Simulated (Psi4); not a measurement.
# Two attempts at AlHSCl (SMILES [SH][Al][Cl])

Wanted: the vertical excitations of AlHSCl, TDA-revPBE/6-31+G* (sfX2C, density fitting, Cartesian functions, tdscf states 8, tdscf tda yes).

The results are computed with Psi4 1.11.

## (1) The molecule

AlHSCl has 4 atoms, charge 0, and is taken as a doublet. SMILES: `[SH][Al][Cl]`. The coordinates come from a PBE0-D4/def2-TZVP relaxation.

Bond lengths: S1–Al2 2.193 Å, Al2–Cl3 2.107 Å, S1–H4 1.345 Å. Angles: S1–Al2–Cl3 115.5°, Al2–S1–H4 92.8°.

## (2) The input as first written

calc.inp

```
memory 1600 mb

molecule m {
  0 2
  S      0.439800     0.984900    -0.744700
  Al    -0.394100    -0.525900     0.609100
  Cl     0.226200    -2.507400     0.251000
  H     -0.216400     1.988100    -0.135600
  units angstrom
  symmetry c1
}

set {
  basis        6-31+G*
  reference    rks
  tdscf_states 8
  tdscf_tda    true
  relativistic x2c
}

energy("td-revpbe")
```

On the command line:

```bash
$ psi4 calc.inp calc.out -n 1
```

calc.out:

```text
Psi4 1.11 release

Relativistic analytic gradients are not implemented yet, re-routing to finite differences.

   => Loading Basis Set <=

    Name: 6-31+G*
    Role: ORBITAL
    Keyword: BASIS

         ---------------------------------------------------------
                                   SCF
                              RKS Reference
                        1 Threads,   1525 MiB Core
         ---------------------------------------------------------

  ==> Geometry <==

    Molecular point group: c1
    Full point group: C1

    Geometry (in Angstrom), charge = 0, multiplicity = 2:

       Center              X                  Y                   Z               Mass
    ------------   -----------------  -----------------  -----------------  -----------------
         S            0.322664004630     1.705192167451    -0.758029514724    31.972071174400
         AL          -0.511235995370     0.194392167451     0.595770485276    26.981538530000
         CL           0.109064004630    -1.787107832549     0.237670485276    34.968852682000
         H           -0.333535995370     2.708392167451    -0.148929514724     1.007825032230

  Running in c1 symmetry.

  Rotational constants: A =      0.65232  B =      0.07391  C =      0.06639 [cm^-1]
  Rotational constants: A =  19555.93393  B =   2215.88653  C =   1990.35864 [MHz]
  Nuclear repulsion =  156.154884339548801

  Charge       = 0
  Multiplicity = 2
  Electrons    = 47
  Nalpha       = 24
  Nbeta        = 23

  ==> Algorithm <==

  SCF Algorithm Type is DF.
  DIIS enabled.
  MOM disabled.
  Fractional occupation disabled.
  Guess Type is SAD.
  Energy threshold   = 1.00e-06
  Density threshold  = 1.00e-06
  Integral threshold = 1.00e-12

  ==> Primary Basis <==

  Basis Set: 6-31+G*
    Blend: 6-31+G*
    Number of shells: 32
    Number of basis functions: 71
    Number of Cartesian functions: 71
    Spherical Harmonics?: false
    Max angular momentum: 2

RuntimeError:
Fatal Error: RHF: RHF reference is only for singlets.

Printing out the relevant lines from the Psithon --> Python processed input file:
    core.set_global_option("BASIS", "6-31+G*")
    core.set_global_option("REFERENCE", "rks")
    core.set_global_option("TDSCF_STATES", 8)
    core.set_global_option("TDSCF_TDA", "true")
    core.set_global_option("RELATIVISTIC", "x2c")
--> energy("td-revpbe")

!----------------------------------------------------------------------------------!
!                                                                                  !
! Fatal Error: RHF: RHF reference is only for singlets.                            !
!                                                                                  !
!----------------------------------------------------------------------------------!

    Psi4 run time: 0:00:00.10
```

Run time: 0.92 s. Hardware: 1 thread of Intel Xeon 6975P-C (Granite Rapids), shared host; peak memory 0.14 GiB.

## (3) What went wrong

The input was rejected.

The telling line is `Fatal Error: RHF: RHF reference is only for singlets.`. To mend it: reference UKS in place of RKS.

## (4) Try two

alclhs.inp

```
memory 1.6 GB

molecule {
  0 2
  S      0.439800     0.984900    -0.744700
  Al    -0.394100    -0.525900     0.609100
  Cl     0.226200    -2.507400     0.251000
  H     -0.216400     1.988100    -0.135600
  symmetry c1
}

set globals {
  basis        6-31+G*
  reference    uks
  tdscf_states 8
  tdscf_tda    true
  relativistic x2c
}

energy("td-revpbe")
print_variables()
```

On the command line:

```bash
$ psi4 -n 1 alclhs.inp alclhs.out
```

alclhs.out, cut to the lines that bear on the results:

```text
[...]
  Running in c1 symmetry.
[...]
  Nuclear repulsion =  156.154884339548801
[...]
  Multiplicity = 2
[...]
  Nalpha       = 24
  Nbeta        = 23
[...]
    Number of basis functions: 71
[...]
    WARNING: The X2C and Dirac Hamiltonians have substatially different eigenvalues!
             This is probably caused by the recontraction of the basis set.
[...]
   @DF-UKS iter   1: -1103.70463671777861   -1.17283e-01   6.48240e-03 ADIIS/DIIS
[...]
   @DF-UKS iter   9: -1103.84140817125990   -6.78308e-08   7.49506e-07 DIIS
[...]
   @S^2 Observed:                7.526985287E-01
[...]
  @DF-UKS Final Energy: -1103.84140817125990
   => Energetics <=
    Nuclear Repulsion Energy =            156.1548843395488007
    One-Electron Energy =               -1837.1603819266074424
    Two-Electron Energy =                 649.9541074205819768
    DFT Exchange-Correlation Energy =     -72.7900180047831782
    Empirical Dispersion Energy =           0.0000000000000000
    VV10 Nonlocal Energy =                  0.0000000000000000
    Total Energy =                      -1103.8414081712599000
[...]
 Multipole Moments:
 ------------------------------------------------------------------------------------
     Multipole            Electronic (a.u.)      Nuclear  (a.u.)        Total (a.u.)
 ------------------------------------------------------------------------------------
 L = 1.  Multiply by 2.5417464519 to convert [e a0] to [Debye]
 Dipole X            :         -0.5844132            0.0701244           -0.5142888
 Dipole Y            :         -3.3738945            4.0397278            0.6658333
 Dipole Z            :          1.4312109           -0.9297211            0.5014898
 Magnitude           :                                                    0.9794483
[...]
                                    Excitation Energy         Total Energy        Oscillator Strength             Rotatory Strength
[...]
Excited State    1 (1 A):   0.10327 au   441.22 nm f = 0.0000
[...]
Excited State    5 (1 A):   0.15502 au   293.92 nm f = 0.0005
[...]
Excited State    6 (1 A):   0.16617 au   274.19 nm f = 0.0015
[...]
Excited State    7 (1 A):   0.17212 au   264.72 nm f = 0.0264
[...]
Excited State    8 (1 A):   0.17874 au   254.91 nm f = 0.0783
[...]
```

Run time: 12 s. Hardware: 1 thread of Intel Xeon 6975P-C (Granite Rapids), shared host; peak memory 0.41 GiB.

The roots found:

| excited state | energy (eV) | strength | label |
| --- | --- | --- | --- |
| 1 | 2.810 | 0.0000 | A 1 |
| 2 | 3.148 | 0.0451 | A 1 |
| 3 | 4.042 | 0.0080 | A 1 |
| 4 | 4.214 | 0.0108 | A 1 |
| 5 | 4.218 | 0.0005 | A 1 |
| 6 | 4.522 | 0.0015 | A 1 |
| 7 | 4.684 | 0.0264 | A 1 |
| 8 | 4.864 | 0.0783 | A 1 |

## (5) Summary of results

Level: TDA-revPBE/6-31+G* (sfX2C, density fitting, Cartesian functions, tdscf states 8, tdscf tda yes).

| quantity | value |
| --- | --- |
| ground-state or mean-field energy | -1103.84141 Eh |
| dipole moment (revPBE Kohn–Sham density) | 2.49 D |
| HOMO energy (revPBE Kohn–Sham orbitals) (highest over α and β) | -5.45 eV |
| LUMO energy (revPBE Kohn–Sham orbitals) (lowest over α and β) | -3.90 eV |
| ⟨S²⟩ of the reference determinant | 0.753 |
| lowest excitation energy | 2.81 eV |

The brightest of the 8 transitions from the ground state lies at 4.86 eV (255 nm, f = 0.078); the lowest, at 2.81 eV, has f = 0.000.
